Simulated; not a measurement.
# Formation enthalpy of Cu2Se (F-43m, No. 216) at several levels of theory

No measured value is used here. The cell is an ordered model: Se forms an fcc lattice, with one Cu on octahedral sites and the other on half of the tetrahedral sites. It is not the antifluorite structure, where all Cu is tetrahedral, so the positive values don't mean that real Cu2Se is unstable against its elements. The references are fcc Cu and trigonal Se, with static-lattice energies at 0 K.

```
level (code)         value (eV/atom)
-------------------  ---------------
LDA                   0.054
PBE                   0.043
PBEsol                0.047
PBE-D3(BJ)            0.080
PBE-D4                0.069
```

LDA, PBE, PBEsol, PBE-D3(BJ), PBE-D4: the relaxation could not lower the start's symmetry, so the cell can be a saddle point above a distorted one. Each level is taken at its own relaxed cell. The program's density-functional and Hartree–Fock values are scalar-relativistic unless marked +SOC, with PAW data made under PBE.

The program is a code for electronic structure.
